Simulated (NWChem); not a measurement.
# [C2H5S2]− (SMILES [S-]CCS) at 4 levels

We compute a comparison of 4 runs (HF/STO-3G, HF/3-21G, B3LYP/6-31G*) of [C2H5S2]−. 

Program for the calculation: NWChem 7.3.0.

### 1 Starting point

The species is [C2H5S2]− (9 atoms), meant as a singlet with charge -1. As SMILES, `[S-]CCS`. The coordinates come from a GFN2-xTB relaxation. This is one conformer, not always the lowest.

Bond lengths: S1–C2 1.797 Å, C2–C3 1.505 Å, C3–S4 1.864 Å, C2–H5 1.100 Å, C2–H6 1.097 Å, C3–H7 1.091 Å, C3–H8 1.089 Å, S4–H9 1.331 Å. Some angles: S1–C2–C3 105.4°, C2–C3–S4 114.2°, S1–C2–H5 110.3°, S1–C2–H6 110.8°, C3–C2–H5 110.6°, C3–C2–H6 111.1°, C2–C3–H7 110.8°, C2–C3–H8 111.1°, S4–C3–H7 106.6°, S4–C3–H8 104.8°.

### 2 Energy and forces at HF/STO-3G (run 1)

Contents of run.py:

```python
from ase import Atoms
from ase.calculators.nwchem import NWChem

molecule = Atoms(['S', 'C', 'C', 'S', 'H', 'H', 'H', 'H', 'H'], positions=[
    [-1.525370, 0.920330, 1.580780],
    [-0.305540, 0.808770, 0.265650],
    [0.133580, -0.630450, 0.249860],
    [1.348520, -1.044350, -1.102490],
    [-0.757160, 1.085830, -0.697980],
    [0.541410, 1.477060, 0.462260],
    [-0.720750, -1.294540, 0.114280],
    [0.646670, -0.893110, 1.173670],
    [0.638620, -0.429530, -2.046020],
])

calc = NWChem(
    label='c2h5s2',
    theory='scf',
    memory='2200 mb',
    basis='STO-3G',
    basispar='spherical bse',
    charge=-1,
    scf={'nopen': '0', 'rhf': None, 'thresh': '1e-08', 'maxiter': '80'},
)
molecule.calc = calc

forces = molecule.get_forces()
print(f"energy = {molecule.get_potential_energy():.6f} eV")
print("forces (eV/A):")
for s, f in zip(molecule.symbols, forces):
    print(f"{s:2s} {f[0]:10.5f} {f[1]:10.5f} {f[2]:10.5f}")
print("dipole (e A):", molecule.get_dipole_moment().round(4))
```

On the command line:

```bash
export ASE_NWCHEM_COMMAND="nwchem PREFIX.nwi > PREFIX.nwo"
python run.py
```

Output:

```text
energy = -23506.829118 eV
forces (eV/A):
S    -0.63522    0.38839    0.63038
C    -1.65152    1.48368    1.20194
C     1.94468   -1.41519   -1.76275
S    -0.53988    0.08927    0.42912
H     0.73467   -0.17998   -0.13077
H     0.22466   -0.33286   -0.65445
H     0.00386    0.09091    0.27824
H    -0.25829   -0.02335    0.05559
H     0.17705   -0.10089   -0.04731
dipole (e A): [ 0.9053 -0.6356 -1.0737]
```

The calculator wrote c2h5s2.nwi:

```
title "c2h5s2"

permanent_dir c2h5s2

scratch_dir c2h5s2

start c2h5s2

geometry units angstrom nocenter noautosym noautoz
  S  -1.5253699999999999e+00 9.2032999999999998e-01 1.5807800000000001e+00
  C  -3.0553999999999998e-01 8.0876999999999999e-01 2.6565000000000000e-01
  C  1.3358000000000000e-01 -6.3044999999999995e-01 2.4986000000000000e-01
  S  1.3485199999999999e+00 -1.0443499999999999e+00 -1.1024900000000000e+00
  H  -7.5716000000000006e-01 1.0858300000000001e+00 -6.9798000000000004e-01
  H  5.4140999999999995e-01 1.4770600000000000e+00 4.6226000000000000e-01
  H  -7.2075000000000000e-01 -1.2945400000000000e+00 1.1428000000000001e-01
  H  6.4666999999999997e-01 -8.9310999999999996e-01 1.1736700000000000e+00
  H  6.3861999999999997e-01 -4.2953000000000002e-01 -2.0460199999999999e+00
end

charge -1

memory 2200 mb

basis spherical bse noprint
   * library STO-3G
end

scf
  nopen 0
  rhf
  thresh 1e-08
  maxiter 80
end

task scf gradient
```

c2h5s2.nwo (excerpt; [...] marks lines left out):

```text
[...]
      One-electron energy =  -1596.458310825649
[... 1 line left out ...]
 Nuclear repulsion energy =    192.218759216752
[... 41 lines left out ...]
                       ROHF Final Molecular Orbital Analysis
[... 207 lines left out ...]
     1   1 0 0      1.710808      0.000000     -6.637795
[...]
  wavefunction    =   RHF
                         RHF ENERGY GRADIENTS
    atom               coordinates                        gradient
                 x          y          z           x          y          z
   1 S      -2.882531   1.739172   2.987241    0.012353  -0.007553  -0.012259
   2 C      -0.577387   1.528354   0.502006    0.032117  -0.028853  -0.023374
   3 C       0.252430  -1.191378   0.472167   -0.037818   0.027521   0.034280
[... 5 lines of this table left out ...]
   9 H       1.206817  -0.811694  -3.866417   -0.003443   0.001962   0.000920
[...]
```

Run time: 2.3 s. Hardware: 1 thread of AMD EPYC 9R45 (Zen 5), shared host; peak memory 0.1 GiB.

### 3 Energy and forces at HF/3-21G (run 2)

run.py, as its differences from that of step 2:

```diff
@@ -16,9 +16,9 @@
 calc = NWChem(
-    label='c2h5s2',
+    label='calc',
     theory='scf',
     memory='2200 mb',
-    basis='STO-3G',
+    basis='3-21G',
     basispar='spherical bse',
     charge=-1,
-    scf={'nopen': '0', 'rhf': None, 'thresh': '1e-08', 'maxiter': '80'},
+    scf={'nopen': '0', 'rhf': None, 'thresh': '1e-08', 'maxiter': '80', 'print': 'low'},
 )
@@ -27,3 +27,4 @@
 forces = molecule.get_forces()
-print(f"energy = {molecule.get_potential_energy():.6f} eV")
+e = molecule.get_potential_energy()
+print(f"E = {e:.6f} eV")
 print("forces (eV/A):")
@@ -31,2 +32 @@
     print(f"{s:2s} {f[0]:10.5f} {f[1]:10.5f} {f[2]:10.5f}")
-print("dipole (e A):", molecule.get_dipole_moment().round(4))
```

On the command line:

```bash
export ASE_NWCHEM_COMMAND="nwchem PREFIX.nwi > PREFIX.nwo"
python run.py
```

Output:

```text
E = -23656.037119 eV
forces (eV/A):
S    -1.75982    0.58858    1.79057
C     0.93295    0.49977   -1.19279
C    -0.33414   -0.87155    0.86867
S     1.05009   -0.38896   -0.65800
H     0.37811   -0.16337    0.31455
H    -0.23767   -0.39456   -0.29300
H     0.37060    0.40012    0.15082
H    -0.30576    0.16347   -0.31311
H    -0.09436    0.16650   -0.66766
```

The calculator wrote calc.nwi:

```
title "calc"

permanent_dir calc

scratch_dir calc

start calc

geometry units angstrom nocenter noautosym noautoz
  S  -1.5253699999999999e+00 9.2032999999999998e-01 1.5807800000000001e+00
  C  -3.0553999999999998e-01 8.0876999999999999e-01 2.6565000000000000e-01
  C  1.3358000000000000e-01 -6.3044999999999995e-01 2.4986000000000000e-01
  S  1.3485199999999999e+00 -1.0443499999999999e+00 -1.1024900000000000e+00
  H  -7.5716000000000006e-01 1.0858300000000001e+00 -6.9798000000000004e-01
  H  5.4140999999999995e-01 1.4770600000000000e+00 4.6226000000000000e-01
  H  -7.2075000000000000e-01 -1.2945400000000000e+00 1.1428000000000001e-01
  H  6.4666999999999997e-01 -8.9310999999999996e-01 1.1736700000000000e+00
  H  6.3861999999999997e-01 -4.2953000000000002e-01 -2.0460199999999999e+00
end

charge -1

memory 2200 mb

basis spherical bse noprint
   * library 3-21G
end

scf
  nopen 0
  rhf
  thresh 1e-08
  maxiter 80
  print low
end

task scf gradient
```

calc.nwo:

```text
Northwest Computational Chemistry Package (NWChem) 7.3.0
             --------------------------------------------------------

           Job information
           ---------------

    nwchem branch   = 7.3.0
    use scalapack   = T
    input           = calc.nwi
    prefix          = calc.
    data base       = calc/calc.db
    status          = startup
    nproc           =        1

           Memory information
           ------------------

    heap     =     72089596 doubles =      550.0 Mbytes
    stack    =     72089601 doubles =      550.0 Mbytes
    global   =    144179200 doubles =     1100.0 Mbytes (distinct from heap & stack)
    total    =    288358397 doubles =     2200.0 Mbytes
    verify   = yes
    hardfail = no

           Directory information
           ---------------------

  0 permanent = calc
  0 scratch   = calc

                                NWChem Input Module
                                -------------------

                                       calc
                                       ----

[... 25 lines left out ...]
            Nuclear Dipole moment (a.u.)
[... 54 lines left out ...]
                                       calc

  ao basis        = "ao basis"
  functions       =    54
  atoms           =     9
  closed shells   =    25
  open shells     =     0
  charge          =  -1.00
  wavefunction    = RHF
  input vectors   = atomic
  output vectors  = calc/calc.movecs
  use symmetry    = F
  symmetry adapt  = F

 Forming initial guess at       0.0s

 Starting SCF solution at       0.1s

       Final RHF  results
       ------------------

         Total SCF energy =   -869.343336567799
      One-electron energy =  -1592.750479198048
      Two-electron energy =    531.188383413496
 Nuclear repulsion energy =    192.218759216752

        Time for solution =      1.5s

                              NWChem Gradients Module
                              -----------------------

                         RHF ENERGY GRADIENTS

    atom               coordinates                        gradient
                 x          y          z           x          y          z
   1 S      -2.882531   1.739172   2.987241    0.034223  -0.011446  -0.034821
   2 C      -0.577387   1.528354   0.502006   -0.018143  -0.009719   0.023196
   3 C       0.252430  -1.191378   0.472167    0.006498   0.016949  -0.016893
[... 5 lines of this table left out ...]
   9 H       1.206817  -0.811694  -3.866417    0.001835  -0.003238   0.012984

 Task  times  cpu:        1.8s     wall:        1.8s
 Total times  cpu:        1.8s     wall:        1.8s
```

Wall time 2.5 s (1 thread of AMD EPYC 9R45 (Zen 5), shared host); peak memory 0.1 GiB.

Run 3 isn't shown in full; the table further down has it.

### 4 Energy and gradient at B3LYP/6-31G(d) (Cartesian functions) (run 4)

Contents of struct.xyz:

```xyz
9

S     -1.525370     0.920330     1.580780
C     -0.305540     0.808770     0.265650
C      0.133580    -0.630450     0.249860
S      1.348520    -1.044350    -1.102490
H     -0.757160     1.085830    -0.697980
H      0.541410     1.477060     0.462260
H     -0.720750    -1.294540     0.114280
H      0.646670    -0.893110     1.173670
H      0.638620    -0.429530    -2.046020
```

Contents of run.py:

```python
from ase.io import read
from ase.calculators.nwchem import NWChem

system = read('struct.xyz')

calc = NWChem(
    label='struct',
    theory='dft',
    memory='2200 mb',
    basis='6-31G*',
    charge=-1,
    dft={'xc': 'b3lyp', 'mult': '1', 'grid': 'xfine', 'convergence': 'energy 1e-08', 'iterations': '100', 'mulliken': None},
)
system.calc = calc

forces = system.get_forces()
print(f"energy = {system.get_potential_energy():.6f} eV")
print("forces (eV/A):")
for s, f in zip(system.symbols, forces):
    print(f"{s:2s} {f[0]:10.5f} {f[1]:10.5f} {f[2]:10.5f}")
print("dipole (e A):", system.get_dipole_moment().round(4))
```

On the command line:

```bash
export ASE_NWCHEM_COMMAND="nwchem PREFIX.nwi > PREFIX.nwo"
python run.py
```

Output:

```text
energy = -23826.936086 eV
forces (eV/A):
S    -0.81391    0.36129    0.81334
C    -0.16902    0.17802    0.17643
C     0.11220   -0.28822   -0.17386
S     0.78527   -0.39878   -0.17232
H     0.20492   -0.02684   -0.19484
H     0.18167   -0.04114   -0.23654
H    -0.05332    0.03178    0.15242
H    -0.04499   -0.02900    0.12778
H    -0.20276    0.21284   -0.49237
dipole (e A): [ 0.8256 -0.4624 -1.0901]
```

The calculator wrote struct.nwi:

```
title "struct"

permanent_dir struct

scratch_dir struct

start struct

geometry units angstrom nocenter noautosym noautoz
  S  -1.5253699999999999e+00 9.2032999999999998e-01 1.5807800000000001e+00
  C  -3.0553999999999998e-01 8.0876999999999999e-01 2.6565000000000000e-01
  C  1.3358000000000000e-01 -6.3044999999999995e-01 2.4986000000000000e-01
  S  1.3485199999999999e+00 -1.0443499999999999e+00 -1.1024900000000000e+00
  H  -7.5716000000000006e-01 1.0858300000000001e+00 -6.9798000000000004e-01
  H  5.4140999999999995e-01 1.4770600000000000e+00 4.6226000000000000e-01
  H  -7.2075000000000000e-01 -1.2945400000000000e+00 1.1428000000000001e-01
  H  6.4666999999999997e-01 -8.9310999999999996e-01 1.1736700000000000e+00
  H  6.3861999999999997e-01 -4.2953000000000002e-01 -2.0460199999999999e+00
end

charge -1

memory 2200 mb

basis noprint
   * library 6-31G*
end

dft
  xc b3lyp
  mult 1
  grid xfine
  convergence energy 1e-08
  iterations 100
  mulliken
end

task dft gradient
```

struct.nwo (excerpt; [...] marks lines left out):

```text
[...]
         Total DFT energy =     -875.623757802827
[...]
  wavefunction    = closed shell
                         DFT ENERGY GRADIENTS
    atom               coordinates                        gradient
                 x          y          z           x          y          z
   1 S      -2.882531   1.739172   2.987241    0.015828  -0.007026  -0.015817
   2 C      -0.577387   1.528354   0.502006    0.003287  -0.003462  -0.003431
   3 C       0.252430  -1.191378   0.472167   -0.002182   0.005605   0.003381
[... 5 lines of this table left out ...]
   9 H       1.206817  -0.811694  -3.866417    0.003943  -0.004139   0.009575
[...]
```

It took 21 s on 1 thread of AMD EPYC 9R45 (Zen 5), shared host; peak memory 0.15 GiB.

### 5 All runs side by side

```
run                               level  iteration cap  module  energy (Eh)  HOMO energy (eV)  LUMO energy (eV)  HOMO–LUMO gap (eV)  wall time
  1                           HF/STO-3G             80     scf  -863.860044              4.01             16.55               12.54      2.3 s
  2                            HF/3-21G             80     scf  -869.343337                 –                 –                   –      2.5 s
  3  B3LYP/6-31G* (spherical functions)            100     dft  -875.616520              0.63              4.65                4.02       22 s
  4  B3LYP/6-31G* (Cartesian functions)            100     dft  -875.623758              0.63              4.65                4.02       21 s
```

### 6 What came out

```
                                                    quantity          value
                                         run 4: total energy  -875.62376 Eh
                                          run 4: HOMO energy        0.63 eV
                                          run 4: LUMO energy        4.65 eV
run 4: HOMO–LUMO gap (to an unbound level, set by the basis)        4.02 eV
                             run 4: largest force on an atom     1.206 eV/Å
```

In words: Over runs 1, 3, 4 the HOMO–LUMO gap runs from 4.02 eV (B3LYP/6-31G*) to 12.54 eV (HF/STO-3G). The two ends differ in method and basis. The empty levels of an anion lie above zero and hang on the basis. In runs 1, 3, 4 the HOMO lies above zero, so the outermost electron may be held by the basis alone. In run 1 the basis is minimal, so the values are rough. All runs together took 48 s, the longest 22 s.
